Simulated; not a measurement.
`C=C(O)SCF` + `N=CO` → `N=COCF` + `C=C(O)S`  (substitution at a C–S bond)

Program: an electronic-structure code. Geometries: PBE0-D4/def2-TZVP. ΔE: electronic, gas phase. CBS: MP2 limit from def2 TZ/QZ plus the TZ coupled-cluster correction, frozen cores. This one scheme is used for every species. DFT in def2-TZVPP. B3LYP here is the variant with VWN-RPA as its local correlation; programs differ in this. Each species was taken in one conformer, which may not be the lowest.

CCSD(T)/CBS gives +11.3 kcal/mol.

Problem. Another level gave +10.4 kcal/mol. Which?
A. PBE0-D4/def2-TZVPP
B. CCSD/def2-TZVPP
C. HF/def2-TZVPP
D. B3LYP/def2-TZVPP

Solution. D. B3LYP 10.4, PBE0-D4 11.7, HF/def2-TZVPP 6.9, CCSD/def2-TZVPP 9.5 kcal/mol.

Largest T1 diagnostic among the species: 0.014.

From PBE to PBE0 (25 % exact exchange), in def2-TZVPP and without D4, ΔE moves by −0.8 kcal/mol. In def2-TZVPP, CCSD(T) changes the Hartree–Fock value by +3.2 kcal/mol (the triples alone add +0.6 kcal/mol) and MP2 changes it by +4.8 kcal/mol. The D4 term adds +0.8 kcal/mol with B3LYP and +0.4 kcal/mol with PBE0; it sums over pairs of atoms, weighted by their polarisabilities, and B3LYP, whose exchange is more repulsive, gets the larger term.

CCSD(T)/CBS has its own doubt, a few kJ/mol and more with outer-core shells, so smaller differences from it don't rank the levels.

Wall-clock times of runs on species here (6 to 11 atoms): PBE0-D4/def2-TZVPP single point (4 runs), 0.85 to 3.3 s each on 2 to 4 threads; PBE0-D4/def2-TZVP vibrational analysis (3 runs), 23 s to 2.2 min each on 2 threads. They ran on various Arm Neoverse and Intel Xeon processors. The hosts were shared, so the times are rough. The program was a development build.
